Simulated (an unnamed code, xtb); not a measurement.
**C5H7N: 11 structures ranked**

11 gas-phase structures of C5H7N, from a drawn sample of its isomers (lower ones may exist). Each was relaxed with GFN2-xTB; where two conformers were screened, the lower at r2SCAN-D4/def2-SVP is listed:

A. `C=C[C@@H]1CC=N1`, a singlet
B. `Cc1cc[nH]c1`, a singlet
C. `[H]/N=C(/C)CC#C`, a singlet
D. `C=CC1=NCC1`, a singlet
E. `[H]/N=C(/C)C#CC`, a singlet
F. `Cc1ccc[nH]1`, a singlet
G. `C=C(C#N)CC`, a singlet
H. `Cn1cccc1`, a singlet
I. `[H]/N=C\C#CCC`, a singlet
J. `[H]/N=C\C=C1CC1`, a singlet
K. `[H]/N=C(\C)CC#C`, a singlet

Task: Estimate their order in r2SCAN-D4/def2-SVP energy at these geometries, lowest first.

Result: Calculated order at r2SCAN-D4/def2-SVP: F (0.0), B (1.5), H (7.2), G (25.6), D (46.9), E (48.6), J (54.0), I (55.7), K (57.7), A (58.2), C (58.5) kcal/mol. Less than 1 kcal/mol parts K and A; A and C, so the order within those pairs means little.

Energies above the lowest of each column, in kcal/mol; the last columns are at PBE0-D3(BJ)/def2-SVP geometries and were run for some of them only (a dash: not run or not comparable):

```
structure  GFN2-xTB  HF/STO-3G  r2SCAN-D4/def2-SVP  PBE0-D3(BJ)/def2-SVP  CCSD(T)/def2-SVP + ΔMP2/def2-TZVPP
        F       0.2        0.0                 0.0                   0.0                                 0.0
        B       1.2        1.9                 1.5                   1.4                                 1.2
        H       0.0        4.5                 7.2                   7.2                                 6.5
        G      39.2       14.6                25.6                  27.8                                13.0
        D      47.5       41.4                46.9                     –                                   –
        E      50.5       52.5                48.6                     –                                   –
        J      56.1       66.8                54.0                     –                                   –
        I      57.2       57.4                55.7                     –                                   –
        K      57.6       61.0                57.7                     –                                   –
        A      56.0       50.0                58.2                     –                                   –
        C      57.9       61.6                58.5                     –                                   –
```

Every level run on F puts it lowest or level with the lowest. Flexible structures stand in one conformer each, not always the lowest. Frequencies (GFN2-xTB) were run for B, F, G, H alone. ΔMP2 is the change of the MP2 energy from the smaller to the larger basis.

Over these structures GFN2-xTB departs from r2SCAN-D4/def2-SVP by 2.9 kcal/mol on average once a common shift is removed. The r2SCAN-D4/def2-SVP energy: about 1.1 s on a shared host (unnamed code).

Hardware for the timed runs behind this: 4 threads of Arm Neoverse V2. The machines were shared with other jobs. The unnamed code was a development build.
